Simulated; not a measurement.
Results of PBE (plane waves, PAW) for hcp Tl.

A relaxed, unreconstructed slab of the (11-20) face has 16 atoms, two equal faces of 35.066 Å² each and an energy of -183105.1862 eV. A bulk cell of 4 atoms with the same orientation and in-plane k mesh has -45776.6169 eV. Energies are extrapolated to zero smearing.

Numerical settings: plane-wave cutoff 500 eV, 10×10×1 k mesh (along the axes of the cell as run), Fermi–Dirac smearing 0.1 eV, scalar-relativistic PAW data made under PBE.

Worked out: γ = (E_slab − N E_bulk per atom)/2A = [-183105.1862 − 16 × (-45776.6169/4)]/(2 × 35.066) = 0.0183 eV/Å². With 16.022 J/m² per eV/Å² this is 0.29 J/m², or 0.64 eV per surface cell and face.
